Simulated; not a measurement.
Benzene C6H6

Method: PBE (plane waves, PAW).

Numerical settings: plane-wave cutoff 500 eV, 6×4×4 k mesh (along the axes of the cell as run), gaussian smearing 0.02 eV, scalar-relativistic PAW data made under PBE.

Cell (relaxed at this level):

```yaml
crystal:
  lattice:
    - [7.57422, 0.00000, 0.00000]
    - [0.00000, 8.11649, 0.00000]
    - [0.00000, 0.00000, 10.17805]
  atoms:
    - { symbol: H, position: [0.00171, 0.86808, 0.22073] }
    - { symbol: H, position: [0.50171, 0.63192, 0.77927] }
    - { symbol: H, position: [0.49829, 0.13192, 0.72073] }
    - { symbol: H, position: [0.99829, 0.36808, 0.27927] }
    - { symbol: H, position: [0.99829, 0.13192, 0.77927] }
    - { symbol: H, position: [0.49829, 0.36808, 0.22073] }
    - { symbol: H, position: [0.50171, 0.86808, 0.27927] }
    - { symbol: H, position: [0.00171, 0.63192, 0.72073] }
    - { symbol: H, position: [0.21470, 0.77592, 0.04883] }
    - { symbol: H, position: [0.71470, 0.72408, 0.95117] }
    - { symbol: H, position: [0.28530, 0.22408, 0.54883] }
    - { symbol: H, position: [0.78530, 0.27592, 0.45117] }
    - { symbol: H, position: [0.78530, 0.22408, 0.95117] }
    - { symbol: H, position: [0.28530, 0.27592, 0.04883] }
    - { symbol: H, position: [0.71470, 0.77592, 0.45117] }
    - { symbol: H, position: [0.21470, 0.72408, 0.54883] }
    - { symbol: H, position: [0.21336, 0.90872, 0.82903] }
    - { symbol: H, position: [0.71336, 0.59128, 0.17097] }
    - { symbol: H, position: [0.28664, 0.09128, 0.32903] }
    - { symbol: H, position: [0.78664, 0.40872, 0.67097] }
    - { symbol: H, position: [0.78664, 0.09128, 0.17097] }
    - { symbol: H, position: [0.28664, 0.40872, 0.82903] }
    - { symbol: H, position: [0.71336, 0.90872, 0.67097] }
    - { symbol: H, position: [0.21336, 0.59128, 0.32903] }
    - { symbol: C, position: [0.00112, 0.92594, 0.12397] }
    - { symbol: C, position: [0.50112, 0.57406, 0.87603] }
    - { symbol: C, position: [0.49888, 0.07406, 0.62397] }
    - { symbol: C, position: [0.99888, 0.42594, 0.37603] }
    - { symbol: C, position: [0.99888, 0.07406, 0.87603] }
    - { symbol: C, position: [0.49888, 0.42594, 0.12397] }
    - { symbol: C, position: [0.50112, 0.92594, 0.37603] }
    - { symbol: C, position: [0.00112, 0.57406, 0.62397] }
    - { symbol: C, position: [0.12066, 0.87422, 0.02779] }
    - { symbol: C, position: [0.62066, 0.62578, 0.97221] }
    - { symbol: C, position: [0.37934, 0.12578, 0.52779] }
    - { symbol: C, position: [0.87934, 0.37422, 0.47221] }
    - { symbol: C, position: [0.87934, 0.12578, 0.97221] }
    - { symbol: C, position: [0.37934, 0.37422, 0.02779] }
    - { symbol: C, position: [0.62066, 0.87422, 0.47221] }
    - { symbol: C, position: [0.12066, 0.62578, 0.52779] }
    - { symbol: C, position: [0.11947, 0.94842, 0.90387] }
    - { symbol: C, position: [0.61947, 0.55158, 0.09613] }
    - { symbol: C, position: [0.38053, 0.05158, 0.40387] }
    - { symbol: C, position: [0.88053, 0.44842, 0.59613] }
    - { symbol: C, position: [0.88053, 0.05158, 0.09613] }
    - { symbol: C, position: [0.38053, 0.44842, 0.90387] }
    - { symbol: C, position: [0.61947, 0.94842, 0.59613] }
    - { symbol: C, position: [0.11947, 0.55158, 0.40387] }
```

For benzene C6H6, the band gap is 4.72 eV (on the SCF k mesh).

Note: the cell comes from a level without a dispersion term, which matters for the spacing of layers, chains or molecules; the volume lies 32 % above that of the published cell.

Computed values are for the static lattice.

The program is a first-principles code.
